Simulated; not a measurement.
Job for the program: R-PBE0/def2-TZVPPD on C2H3N (SMILES CC#N) with ghost functions, monomers drawn apart or pushed together. Files ending in .json are basis or fitting sets from the Basis Set Exchange.

Input:
```yaml
crystal:
  periodic: [false, false, false]
  atoms:
    - {symbol: C, position_ang: [0.26968572, -1.09706823, 5.15217948]}
    - {symbol: C, position_ang: [0.26463809, -0.63658162, 3.77462813]}
    - {symbol: N, position_ang: [0.26095873, -0.27257248, 2.68668153]}
    - {symbol: H, position_ang: [-0.42425833, -1.92955362, 5.26931460]}
    - {symbol: H, position_ang: [1.27025758, -1.42829640, 5.43054726]}
    - {symbol: H, position_ang: [-0.03300697, -0.28762791, 5.81663234]}
basis:
  gaussian:
    orbitals: def2-TZVPPD.json
    ghost_atoms:
      - {symbol: Cl, position_ang: [0.24530721, 1.00910989, -1.14696121]}
      - {symbol: H, position_ang: [0.25030765, 0.59688010, 0.08579232]}
hamiltonian:
  xc: {name: PBE0}
scf: {lower_state_search: off}
```

It printed:

```
WARN dft: RAYON_NUM_THREADS=1 ignored (pool sized by the plan → 1); use --threads N
Functional definition: PBE0
these checks for a lower state are left out or cut short: stability, starts, cluster_reference, orbital_swaps, neighbouring_geometries, increment
integrals: 0.12 GiB planned
1079 factors; their error is unknown
mean field: 1.04 GiB planned
mean field evaluation 1: about -3604.2794 eV, gradient 4.9e1 eV
mean field evaluation 2: about -3601.5926 eV, gradient 6.0e1 eV
mean field evaluation 4: about -3609.3862 eV, gradient 1.7e0 eV
mean field evaluation 8: about -3609.3921 eV, gradient 2.5e-2 eV
mean field evaluation 16: about -3609.3918 eV, gradient 4.5e-6 eV
mean field -3609.39179879 eV, -132.6427020717 hartree, gradient 4.5e-6 eV, S^2 0.000000; 0 other end points of the search recorded, 0 dependent functions left out
reference -3609.39182629 eV, -132.6427030824 hartree; 11, 11 occupied and 219, 219 virtual orbitals, 1079 factors
Total energy: -3609.39182629 eV, -132.6427030824 hartree
Checks for a lower state left out: stability, starts, cluster_reference, orbital_swaps, neighbouring_geometries, increment
```

Self-consistency was reached.

Cost: very roughly 3.0 core-seconds.
